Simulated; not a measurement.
`CN=O` + `CSCO` → `COCSC` + `N=O`  (substitution at a C–N bond)

Isolated molecules relaxed with PBE0-D4/def2-TZVP; ΔE leaves out vibrations. CCSD(T)/CBS is the MP2 limit (def2-TZVPP, def2-QZVPP) plus CCSD(T) − MP2 in def2-TZVPP, frozen cores. This one scheme is used for every species. Functionals use def2-TZVPP. HSE06 is defined as in plane-wave codes. One conformer a species, not always the lowest.

`CN=O`:

Z-matrix (Å, degrees):
```
C
N 1 1.468
H 1 1.094 2 106.8
H 1 1.094 2 106.8 3 -114.2
H 1 1.092 2 111.9 3 122.9
O 2 1.193 1 113.9 3 -122.9
```

`CSCO`:

```xyz
10

C     0.353    1.272   -0.795
S    -0.823   -0.082   -0.929
C    -0.612   -0.825    0.699
O     0.653   -1.380    0.926
H     0.425    1.737   -1.778
H     0.011    2.016   -0.073
H     1.334    0.896   -0.505
H    -1.416   -1.566    0.776
H    -0.760   -0.069    1.471
H     0.836   -1.998    0.210
```

`COCSC`:

Z-matrix (Å, degrees):
```
C
O 1 1.407
H 1 1.090 2 107.1
H 1 1.098 2 111.0 3 -119.0
H 1 1.095 2 111.4 3 119.7
C 2 1.392 1 113.7 3 179.5
S 6 1.809 2 115.4 1 70.3
H 6 1.098 2 111.7 1 -49.7
H 6 1.091 2 106.5 1 -168.8
C 7 1.798 6 98.9 2 65.8
H 10 1.092 7 111.0 6 65.2
H 10 1.090 7 107.3 6 -175.9
H 10 1.090 7 110.5 6 -57.1
```

`N=O`:

Cartesian coordinates in Å:
```
N 0.247 0.362 0.014
O 0.552 -0.765 -0.217
H -0.799 0.403 0.203
```

```csv
level,ΔE (eV)
LDA (SPW92),0.71
revPBE-D4,0.60
HSE06-D4,0.64
ωB97M-V,0.60
PBE,0.69
r2SCAN,0.68
RPA@PBE/def2-TZVPP,0.43
CCSD(T)/def2-TZVPP,0.55
```

Task: What does CCSD(T)/CBS give? (An estimate is asked.)

Result: Computed: +0.60 eV. The listed levels differ from it by 0.11, 0.00, 0.04, 0.00, 0.09, 0.08, -0.17, -0.05 eV.

Largest T1 diagnostic among the species: 0.015.

At CCSD(T), def2-SVP lies −0.16 eV from the extrapolated value and def2-TZVPP −0.05 eV. The D4 term adds −0.06 eV with B3LYP and −0.03 eV with PBE0; it sums over pairs of atoms, weighted by their polarisabilities, and B3LYP, whose exchange is more repulsive, gets the larger term. From BLYP to BHLYP (50 % exact exchange), in def2-TZVPP and without D4, ΔE moves by −0.03 eV.

B3LYP here is the variant with VWN-RPA as its local correlation; programs differ in this.

CCSD(T)/CBS has its own doubt, a few kJ/mol and more with outer-core shells, so smaller differences from it don't rank the levels.

Wall-clock times of runs on species here (3 to 13 atoms): revPBE-D4/def2-TZVPP single point (4 runs), 0.3 to 2.3 s each; PBE0-D4/def2-TZVPP single point (4 runs), 0.35 to 3.5 s each; B97M-V/def2-TZVPP single point (4 runs), 0.96 to 10 s each; PBE0-D4/def2-TZVP relaxation (4 runs), 2.2 to 35 s each; CCSD(T)/def2-QZVPP single point (2 runs), 4.8 to 57 s each; PBE0-D4/def2-TZVP vibrational analysis (4 runs), 4.3 s to 3.2 min each. They ran on 2 to 4 threads of various AMD EPYC and Arm Neoverse processors. The hosts were shared, so the times are rough. The program was a development build.
